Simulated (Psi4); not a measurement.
# M06-2X/cc-pVTZ run of BOF (fluoro(oxo)borane)

Aim: the vertical singlet–triplet gap of BOF (fluoro(oxo)borane) at M06-2X/cc-pVTZ, from 2 runs. 

Program for the calculation: Psi4 1.11.

5 further runs of the same task are left out: 5 that didn't finish.

## 1. The molecule

BOF: 3 atoms, total charge 0, spin state singlet. SMILES: `O=BF`. The coordinates come from a PBE0-D4/def2-TZVP relaxation.

Bond lengths: O1–B2 1.206 Å, B2–F3 1.282 Å. Angles: O1–B2–F3 180.0°.

## 2. The energy at M06-2X/cc-pVTZ

The input, input.json:

```json
{
  "schema_name": "qcschema_input",
  "schema_version": 1,
  "molecule": {
    "schema_name": "qcschema_molecule",
    "schema_version": 2,
    "symbols": ["O", "B", "F"],
    "geometry": [1.85778975, -1.06788423, 0.90687957, 0.03836144, -0.02192082, 0.01870829, -1.89615119, 1.08999403, -0.92558786],
    "molecular_charge": 0,
    "molecular_multiplicity": 1,
    "fix_symmetry": "c1"
  },
  "driver": "energy",
  "model": {
    "method": "m06-2x",
    "basis": "cc-pVTZ"
  },
  "keywords": {
    "puream": true,
    "e_convergence": 1e-09,
    "d_convergence": 1e-08,
    "scf_type": "pk",
    "dft_radial_points": 99,
    "dft_spherical_points": 590,
    "scf_properties": ["MAYER_INDICES", "LOWDIN_CHARGES", "MULLIKEN_CHARGES"]
  }
}
```

Command:

```console
$ psi4 --qcschema input.json -n 1 --memory 1600MB
```

stdout:

```text
[...]
  Running in c1 symmetry.
[...]
  Nuclear repulsion =   51.438950188684615
[...]
  Multiplicity = 1
[...]
  Nalpha       = 11
  Nbeta        = 11
[...]
    Number of basis functions: 90
[...]
   @RKS iter   1:  -199.85388458833435   -6.34661e-01   7.67078e-03 DIIS/ADIIS
[...]
   @RKS iter  11:  -200.01997094001428   -3.12639e-13   1.09752e-09 DIIS
[...]
    Orbital Energies [Eh]
    ---------------------
    Doubly Occupied:
       1A    -25.329630     2A    -19.631703     3A     -7.151835
       4A     -1.443059     5A     -1.121609     6A     -0.713801
       7A     -0.633235     8A     -0.633235     9A     -0.517524
      10A     -0.437041    11A     -0.437041
[...]
  @RKS Final Energy:  -200.01997094001428
   => Energetics <=
    Nuclear Repulsion Energy =             51.4389501886846148
    One-Electron Energy =                -377.6233361490955076
    Two-Electron Energy =                 137.2609805003410770
    DFT Exchange-Correlation Energy =     -11.0965654799444344
    Empirical Dispersion Energy =           0.0000000000000000
    VV10 Nonlocal Energy =                  0.0000000000000000
    Total Energy =                       -200.0199709400142751
[...]
 Multipole Moments:
 ------------------------------------------------------------------------------------
     Multipole            Electronic (a.u.)      Nuclear  (a.u.)        Total (a.u.)
 ------------------------------------------------------------------------------------
 L = 1.  Multiply by 2.5417464519 to convert [e a0] to [Debye]
 Dipole X            :          0.0000245            0.0000155            0.0000400
 Dipole Y            :         -0.0000013           -0.0000008           -0.0000022
 Dipole Z            :         -1.8535942            1.0067641           -0.8468301
 Magnitude           :                                                    0.8468301
[...]
  Mulliken Charges: (a.u.)
   Center  Symbol    Alpha    Beta     Spin     Total
       1     O     4.13503  4.13503  0.00000 -0.27006
       2     B     2.28446  2.28446  0.00000  0.43108
       3     F     4.58051  4.58051  0.00000 -0.16102
   Total alpha = 11.00000, Total beta = 11.00000, Total charge =  0.00000
  Lowdin Charges: (a.u.)
   Center  Symbol    Alpha    Beta     Spin     Total
       1     O     3.83558  3.83558  0.00000  0.32884
       2     B     2.91313  2.91313  0.00000 -0.82627
       3     F     4.25129  4.25129  0.00000  0.49743
[...]
```

The result, in JSON:

```text
{
 "driver": "energy",
 "model": {
  "method": "m06-2x",
  "basis": "cc-pVTZ"
 },
 "success": true,
 "return_result": -200.01997094001428,
 "properties": {
  "calcinfo_nbasis": 90,
  "calcinfo_nmo": 90,
  "calcinfo_nalpha": 11,
  "calcinfo_nbeta": 11,
  "calcinfo_natom": 3,
  "nuclear_repulsion_energy": 51.438950188684615,
  "return_energy": -200.01997094001428,
  "scf_one_electron_energy": -377.6233361490955,
  "scf_two_electron_energy": 137.26098050034108,
  "scf_xc_energy": -11.096565479944434,
  "scf_dipole_moment": [4.0026343399598226e-05, -2.1527634723562388e-06, -0.8468300983363957],
  "scf_total_energy": -200.01997094001428,
  "scf_iterations": 11
 }
}
```

It took 17 s on 1 thread of Intel Xeon Platinum 8223CL at 3.00GHz (Skylake/Cascade Lake), shared host; peak memory 0.83 GiB.

## 3. The triplet: energy and forces at UM06-2X/cc-pVTZ

The input, input.dat:

```
memory 1600 MB

molecule {
  0 3
  O      1.85778975    -1.06788423     0.90687957
  B      0.03836144    -0.02192082     0.01870829
  F     -1.89615119     1.08999403    -0.92558786
  units au
  symmetry c1
}

set {
  basis cc-pVTZ
  reference uks
  puream true
  e_convergence 1e-09
  d_convergence 1e-08
  scf_type pk
  dft_radial_points 99
  dft_spherical_points 590
  maxiter 100
}

energy_value = gradient('m06-2x')
```

Command:

```console
$ psi4 -n 1 input.dat output.dat
```

output.dat:

```text
[...]
  Running in c1 symmetry.
[...]
  Nuclear repulsion =   51.438950188684615
[...]
  Multiplicity = 3
[...]
  Nalpha       = 12
  Nbeta        = 10
[...]
    Number of basis functions: 90
[...]
   @UKS iter   1:  -199.67611221390106   -4.56889e-01   3.89553e-03 DIIS/ADIIS
[...]
   @UKS iter  56:  -199.72868799847683   -3.92987e-10   2.72045e-09 DIIS
[...]
   @S^2 Observed:                2.002971291E+00
[...]
    Orbital Energies [Eh]
    ---------------------
    Alpha Occupied:
       1A    -25.317310     2A    -19.795413     3A     -7.220551
       4A     -1.437373     5A     -1.304041     6A     -0.716481
       7A     -0.673703     8A     -0.661608     9A     -0.633857
      10A     -0.593976    11A     -0.563184    12A     -0.156533
    Alpha Virtual:
      13A      0.006679    14A      0.022272    15A      0.161719
      16A      0.183141    17A      0.189336    18A      0.269682
      19A      0.364855    20A      0.364904    21A      0.577190
      22A      0.606626    23A      0.630796    24A      0.632706
      25A      0.686891    26A      0.696087    27A      0.857362
[...]
  @UKS Final Energy:  -199.72868799847683
   => Energetics <=
    Nuclear Repulsion Energy =             51.4389501886846148
    One-Electron Energy =                -376.1000638174165260
    Two-Electron Energy =                 135.9706174966212870
    DFT Exchange-Correlation Energy =     -11.0381918663661960
    Empirical Dispersion Energy =           0.0000000000000000
    VV10 Nonlocal Energy =                  0.0000000000000000
    Total Energy =                       -199.7286879984768291
[...]
 Multipole Moments:
 ------------------------------------------------------------------------------------
     Multipole            Electronic (a.u.)      Nuclear  (a.u.)        Total (a.u.)
 ------------------------------------------------------------------------------------
 L = 1.  Multiply by 2.5417464519 to convert [e a0] to [Debye]
 Dipole X            :         -0.0004063            0.0000155           -0.0003908
 Dipole Y            :          0.0000010           -0.0000008            0.0000002
 Dipole Z            :         -0.7287106            1.0067641            0.2780535
 Magnitude           :                                                    0.2780538
[...]
  -Total Gradient:
     Atom            X                  Y                   Z
    ------   -----------------  -----------------  -----------------
       1        0.000036385414    -0.000000026547    -0.206738273397
       2       -0.000072897908     0.000000173287     0.175573222724
       3        0.000036497156    -0.000000147446     0.031040691695
[...]
```

Wall time 98 s (1 thread of Intel Xeon Platinum 8223CL at 3.00GHz (Skylake/Cascade Lake), shared host); peak memory 0.83 GiB.

## 4. Summary of results

At M06-2X/cc-pVTZ:

```
                                        quantity          value
                           singlet: total energy  -200.01997 Eh
                          singlet: dipole moment         2.15 D
                            singlet: HOMO energy      -11.89 eV
                            singlet: LUMO energy        0.68 eV
                          singlet: HOMO–LUMO gap       12.57 eV
                           triplet: total energy  -199.72869 Eh
                          triplet: dipole moment         0.71 D
     triplet: HOMO energy (highest over α and β)       -4.26 eV
                                   triplet: ⟨S²⟩          2.003
               triplet: largest force on an atom    10.631 eV/Å
vertical energy of the triplet above the singlet       7.926 eV
```

What this shows: At this shape the triplet lies 7.93 eV (765 kJ/mol) above the singlet.
